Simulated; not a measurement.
Species: selenium atom, Se (charge 0, triplet).

Total electronic energies in hartree. Cores are frozen in the correlated levels unless marked. Open shells are spin-unrestricted. No spin-orbit coupling. Frozen are the shells of the preceding noble gas and the d and f shells that filled before the atom's block. No relativistic terms. FCI takes restricted orbitals. CBS marks a two-point X^-3 extrapolation of the correlation energy; Hartree-Fock from the larger set (for Q and 5 zeta extrapolated as (X+1)exp(-9√X)). [CCSD(T)-MP2]/basis is that difference in the basis named.

| level | program | energy (Eh) |
|---|---|---|
| HF/aug-cc-pVDZ | unnamed code | -2399.79959 |
| HF/cc-pVDZ | unnamed code | -2399.79713 |
| HF/def2-QZVPP | unnamed code | -2399.87465 |
| RI-HF/aug-cc-pVTZ | unnamed code | -2399.87257 |
| RI-HF/cc-pVTZ | unnamed code | -2399.87210 |
| PBE0/STO-3G | unnamed code | -2374.58095 |
| PBE0/def2-TZVP | unnamed code | -2401.20505 |
| PBE-QIDH/def2-TZVPD | unnamed code | -2400.84712 |
| MP2/def2-QZVPP | unnamed code | -2399.98483 |
| SCS-MP2/cc-pVDZ | unnamed code | -2399.86752 |
| CCSD/cc-pVTZ | unnamed code | -2399.99079 |
| CCSD/def2-TZVPPD | unnamed code | -2399.94689 |
| CCSD/CBS(cc-pVTZ,cc-pVQZ) | unnamed code | -2400.0089 |
| CCSD/CBS(def2-TZVPP,def2-QZVPP) | unnamed code | -2400.0087 |
| CCSD(T)/STO-3G | unnamed code | -2373.52734 |
| CCSD(T)/6-31G* | unnamed code | -2399.61495 |
| CCSD(T)/aug-cc-pVTZ | unnamed code | -2399.99685 |
| CCSD(T)/def2-TZVPP | unnamed code | -2399.94997 |
| CCSD(T)/cc-pV5Z | unnamed code | -2400.01064 |
| FCI/def2-SVP | unnamed code | (withheld) |
| RI-MP2/CBS(def2-TZVPP,def2-QZVPP)+[CCSD(T)-MP2]/def2-TZVPP | unnamed code | -2400.0148 |
| RI-MP2/CBS(aug-cc-pVTZ,aug-cc-pVQZ)+[CCSD(T)-MP2]/aug-cc-pVQZ | unnamed code | -2400.0147 |
| CCSD(T)/CBS(cc-pVQZ,cc-pV5Z) | unnamed code | -2400.0142 |

Q: Fill in the missing entries.

A: 
- FCI/def2-SVP, energy (Eh): -2399.62142

The program is a code for electronic structure.
